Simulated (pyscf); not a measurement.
`[OH][SiH]([OH])[OH]` + `[OH2]` → `[OH][SiH]([OH])[OH]` + `[OH2]` (four-centre exchange; singlet surface; H–O, H–O broken, H–O, H–O formed). Optimised with ωB97X-D3(BJ)/def2-SVP in PySCF. Energies in kJ/mol from the separated reactants.

```
level                   barrier  reaction energy
----------------------  -------  ---------------
ωB97X-D3(BJ)/def2-TZVP    158.5              0.0
PBE/def2-TZVP             126.1              0.0
B3LYP-D3(BJ)/def2-TZVP        ?              0.0
PBE0-D3(BJ)/def2-TZVP     143.3              0.0
M06-2X/def2-TZVP          152.7              0.0
ωB97M-D3(BJ)/def2-TZVP        ?              0.0
```

### Question
Complete the blanks.

### Answer

- B3LYP-D3(BJ)/def2-TZVP, barrier: 149.7
- ωB97M-D3(BJ)/def2-TZVP, barrier: 154.5

The functionals in the table span 32.4 kJ/mol in this barrier, from PBE to ωB97X-D3(BJ)/def2-TZVP. On the reactant side the descent ends in a bound adduct (not fully relaxed), 39.1 kJ/mol under the separated species and 197.6 kJ/mol under the saddle at ωB97X-D3(BJ)/def2-TZVP. On the product side the descent ends in a bound adduct (not fully relaxed), 35.5 kJ/mol under the separated species and 194.0 kJ/mol under the saddle at ωB97X-D3(BJ)/def2-TZVP. The same reactants have a lower exit, to HO–Si(OH)(OH)–OH + H₂ (barrier +122.8 kJ/mol at ωB97M-D3(BJ)/def2-TZVP, against +154.5 kJ/mol here). This is the saddle that the search found; another between the same sides may lie lower.
